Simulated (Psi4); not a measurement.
# doublet HCl+: levels of theory compared

We compute a comparison of 6 runs (UHF/STO-3G, UHF/3-21G, UB3LYP/6-31G*, UHSE06/def2-TZVPPD, UTPSSh/def2-TZVPPD) of doublet HCl+. 

The calculation is run with Psi4 1.11.

**1. The molecule**

HCl+: 2 atoms, total charge +1, spin state doublet. As SMILES of the parent species, `Cl`. The coordinates come from a PBE0-D4/def2-TZVP relaxation. That shape belongs to the parent species and isn't relaxed for this state.

Bond lengths: Cl1–H2 1.279 Å.

**2. Energy and gradient at UHF/STO-3G (run 1)**

Contents of input.dat:

```
memory 1600 mb

molecule system {
  1 2
  Cl     1.03179046    -0.33731611     0.53063510
  H     -1.03179046     0.33731611    -0.53063510
  units bohr
  symmetry c1
  no_reorient
  no_com
}

set globals {
  basis STO-3G
  reference uhf
  puream true
  e_convergence 1e-09
  d_convergence 1e-08
  scf_type pk
  maxiter 200
}

e_tot = gradient("hf")
```

On the command line:

```sh
$ psi4 input.dat output.dat -n 1
```

output.dat:

```text
[...]
  Running in c1 symmetry.
[...]
  Nuclear repulsion =    7.034776967508856
[...]
  Multiplicity = 2
[...]
  Nalpha       = 9
  Nbeta        = 8
[...]
    Number of basis functions: 10
[...]
   @UHF iter   1:  -454.72157884985580    1.10237e-01   7.20673e-03 DIIS/ADIIS
[...]
   @UHF iter   8:  -454.72698177928908   -1.81899e-12   5.89927e-09 DIIS
[...]
   @S^2 Observed:                7.521220469E-01
[...]
  @UHF Final Energy:  -454.72698177928908
   => Energetics <=
    Nuclear Repulsion Energy =              7.0347769675088561
    One-Electron Energy =                -634.0935810757628133
    Two-Electron Energy =                 172.3318223289649040
    Total Energy =                       -454.7269817792890763
  UHF NO Occupations:
  HONO-2 :    7  A 2.0000000
  HONO-1 :    8  A 1.9989384
[...]
 Multipole Moments:
 ------------------------------------------------------------------------------------
     Multipole            Electronic (a.u.)      Nuclear  (a.u.)        Total (a.u.)
 ------------------------------------------------------------------------------------
 L = 1.  Multiply by 2.5417464519 to convert [e a0] to [Debye]
 Dipole X            :        -16.4110779           16.5086474            0.0975694
 Dipole Y            :          5.3651601           -5.3970578           -0.0318977
 Dipole Z            :         -8.4399830            8.4901616            0.0501786
 Magnitude           :                                                    0.1142591
[...]
  -Total Gradient:
     Atom            X                  Y                   Z
    ------   -----------------  -----------------  -----------------
       1       -0.076263473914     0.024932289406    -0.039221215619
       2        0.076263473915    -0.024932289407     0.039221215621
[...]
```

Run time: 2.6 s. Hardware: 1 thread of Intel Xeon Platinum 8488C (Sapphire Rapids), shared host; peak memory 0.18 GiB.

**3. Energy and forces at UHF/3-21G (run 2)**

Contents of calc.in:

```
memory 1600 MB

molecule {
  1 2
  Cl     0.546000    -0.178500     0.280800
  H     -0.546000     0.178500    -0.280800
  symmetry c1
}

set {
  reference uhf
  puream true
  e_convergence 1e-09
  d_convergence 1e-08
  scf_type pk
  maxiter 200
}

gradient("scf/3-21G")
```

On the command line:

```sh
$ psi4 -n 1 calc.in calc.out
```

calc.out:

```text
[...]
  Running in c1 symmetry.
[...]
  Nuclear repulsion =    7.034776949773979
[...]
  Multiplicity = 2
[...]
  Nalpha       = 9
  Nbeta        = 8
[...]
    Number of basis functions: 15
[...]
   @UHF iter   1:  -457.40034179020273    3.28998e-01   1.45434e-02 DIIS/ADIIS
[...]
   @UHF iter  10:  -457.43297686019662   -8.52651e-13   9.32410e-09 DIIS
[...]
   @S^2 Observed:                7.525058817E-01
[...]
  @UHF Final Energy:  -457.43297686019662
   => Energetics <=
    Nuclear Repulsion Energy =              7.0347769497739794
    One-Electron Energy =                -639.7184905511028319
    Two-Electron Energy =                 175.2507367411322150
    Total Energy =                       -457.4329768601966180
  UHF NO Occupations:
  HONO-2 :    7  A 1.9999193
  HONO-1 :    8  A 1.9988924
[...]
 Multipole Moments:
 ------------------------------------------------------------------------------------
     Multipole            Electronic (a.u.)      Nuclear  (a.u.)        Total (a.u.)
 ------------------------------------------------------------------------------------
 L = 1.  Multiply by 2.5417464519 to convert [e a0] to [Debye]
 Dipole X            :          0.0000000            0.0000000            0.0000000
 Dipole Y            :          0.0000000           -0.0000000            0.0000000
 Dipole Z            :          0.2459370           -1.1980385           -0.9521015
 Magnitude           :                                                    0.9521015
[...]
  -Total Gradient:
     Atom            X                  Y                   Z
    ------   -----------------  -----------------  -----------------
       1        0.000000000000    -0.000000000000    -0.027116982421
       2       -0.000000000000     0.000000000000     0.027116982420
[...]
```

Wall time 2.3 s (1 thread of Intel Xeon Platinum 8488C (Sapphire Rapids), shared host); peak memory 0.18 GiB.

Run 3 isn't shown in full; the table further down has it.

**4. The energy at UB3LYP/6-31G(d) (Cartesian functions) (run 4)**

Contents of run.py:

```python
import psi4

psi4.set_memory(1600000000)
psi4.set_num_threads(1)
psi4.set_output_file('run.log', False)

molecule = psi4.geometry("""
1 2
Cl     1.03179046    -0.33731611     0.53063510
H     -1.03179046     0.33731611    -0.53063510
units au
symmetry c1
""")

psi4.set_options({
    'basis': '6-31G*',
    'reference': 'uks',
    'puream': False,
    'e_convergence': 1e-09,
    'd_convergence': 1e-08,
    'scf_type': 'pk',
    'dft_radial_points': 99,
    'dft_spherical_points': 590,
    'maxiter': 200,
})

result, w = psi4.energy('b3lyp', molecule=molecule, return_wfn=True)
psi4.oeprop(w, 'LOWDIN_CHARGES', 'MULLIKEN_CHARGES', 'QUADRUPOLE', title='B3LYP')
print(f'total energy {result:.8f} hartree = {result * 27.211386:.5f} eV')
```

On the command line:

```sh
$ python run.py
```

run.log:

```text
[...]
  Running in c1 symmetry.
[...]
  Nuclear repulsion =    7.034776967508858
[...]
  Multiplicity = 2
[...]
  Nalpha       = 9
  Nbeta        = 8
[...]
    Number of basis functions: 21
[...]
   @UKS iter   1:  -460.31682485043655    3.95917e-01   5.63009e-03 ADIIS/DIIS
[...]
   @UKS iter  10:  -460.32737452660007   -2.84217e-13   6.56654e-10 DIIS
[...]
   @S^2 Observed:                7.524175836E-01
[...]
  @UKS Final Energy:  -460.32737452660007
   => Energetics <=
    Nuclear Repulsion Energy =              7.0347769675088578
    One-Electron Energy =                -642.2588518967377240
    Two-Electron Energy =                 197.6550145110902292
    DFT Exchange-Correlation Energy =     -22.7583141084613558
    Empirical Dispersion Energy =           0.0000000000000000
    VV10 Nonlocal Energy =                  0.0000000000000000
    Total Energy =                       -460.3273745266000105
[...]
 Multipole Moments:
 ------------------------------------------------------------------------------------
     Multipole            Electronic (a.u.)      Nuclear  (a.u.)        Total (a.u.)
 ------------------------------------------------------------------------------------
 L = 1.  Multiply by 2.5417464519 to convert [e a0] to [Debye]
 Dipole X            :          0.0000000           -0.0000000            0.0000000
 Dipole Y            :         -0.0000000            0.0000000           -0.0000000
 Dipole Z            :          0.4578620           -1.1980385           -0.7401766
 Magnitude           :                                                    0.7401766
 L = 2.  Multiply by 1.3450342976 to convert [e a0^2] to [Debye ang]
 Quadrupole XX       :         -8.2608155            0.0000000           -8.2608155
 Quadrupole XY       :          0.5904331           -0.0000000            0.5904331
[...]
```

The script printed:

```text
total energy -460.32737453 hartree = -12526.14587 eV
```

Run time: 5.1 s. Hardware: 1 thread of Intel Xeon Platinum 8488C (Sapphire Rapids), shared host; peak memory 0.26 GiB.

Run 5 isn't shown in full; the table further down has it.

**5. The energy at UTPSSh/def2-TZVPPD (run 6)**

Contents of job.inp:

```
memory 1.6 GB

molecule {
  1 2
  Cl     0.546000    -0.178500     0.280800
  H     -0.546000     0.178500    -0.280800
  symmetry c1
}

set globals {
  reference uks
  puream true
  e_convergence 1e-09
  d_convergence 1e-08
  scf_type pk
  dft_radial_points 99
  dft_spherical_points 590
  maxiter 200
}

result, w = energy('tpssh/def2-TZVPPD', return_wfn=True)
```

On the command line:

```sh
$ psi4 job.inp job.out -n 1
```

job.out:

```text
[...]
  Running in c1 symmetry.
[...]
  Nuclear repulsion =    7.034776949773979
[...]
  Multiplicity = 2
[...]
  Nalpha       = 9
  Nbeta        = 8
[...]
    Number of basis functions: 68
[...]
   @UKS iter   1:  -460.35562263125473    3.72880e-01   2.72373e-03 DIIS/ADIIS
[...]
   @UKS iter  10:  -460.36845153766410   -9.60654e-12   7.38323e-09 DIIS
[...]
   @S^2 Observed:                7.548695281E-01
[...]
  @UKS Final Energy:  -460.36845153766410
   => Energetics <=
    Nuclear Repulsion Energy =              7.0347769497739794
    One-Electron Energy =                -642.4138022971435475
    Two-Electron Energy =                 200.5478264148714516
    DFT Exchange-Correlation Energy =     -25.5372526051660138
    Empirical Dispersion Energy =           0.0000000000000000
    VV10 Nonlocal Energy =                  0.0000000000000000
    Total Energy =                       -460.3684515376641002
[...]
 Multipole Moments:
 ------------------------------------------------------------------------------------
     Multipole            Electronic (a.u.)      Nuclear  (a.u.)        Total (a.u.)
 ------------------------------------------------------------------------------------
 L = 1.  Multiply by 2.5417464519 to convert [e a0] to [Debye]
 Dipole X            :         -0.0000000            0.0000000           -0.0000000
 Dipole Y            :         -0.0000000           -0.0000000           -0.0000000
 Dipole Z            :          0.5662194           -1.1980385           -0.6318191
 Magnitude           :                                                    0.6318191
[...]
```

Wall time 15 s (1 thread of Intel Xeon Platinum 8488C (Sapphire Rapids), shared host); peak memory 0.76 GiB.

**6. Overview of the runs**

```tsv
run	level	integration grid	task	energy (Eh)	HOMO energy (eV)	LUMO energy (eV)	⟨S²⟩	wall time
1	UHF/STO-3G	–	gradient	-454.726982	-23.62	-10.71	0.752	2.6 s
2	UHF/3-21G	–	gradient	-457.432977	-23.03	-10.82	0.753	2.3 s
3	UB3LYP/6-31G* (spherical functions)	99 radial × 590 angular	gradient	-460.323939	-19.06	-16.44	0.752	5.4 s
4	UB3LYP/6-31G* (Cartesian functions)	99 radial × 590 angular	energy	-460.327375	-19.06	-16.43	0.752	5.1 s
5	UHSE06/def2-TZVPPD	99 radial × 590 angular	energy	-460.218324	-19.00	-16.27	0.755	11 s
6	UTPSSh/def2-TZVPPD	99 radial × 590 angular	energy	-460.368452	-18.62	-16.61	0.755	15 s
```

**7. Summary of results**

| quantity | value |
| --- | --- |
| run 6: total energy | -460.36845 Eh |
| run 6: HOMO energy (highest over α and β) | -18.62 eV |
| run 6: LUMO energy (lowest over α and β) | -16.61 eV |
| run 6: ⟨S²⟩ | 0.755 |

Totals of different functionals can't be ranked against each other. In run 1 the basis is minimal, so the values are rough. All runs together took 41 s, the longest 15 s.
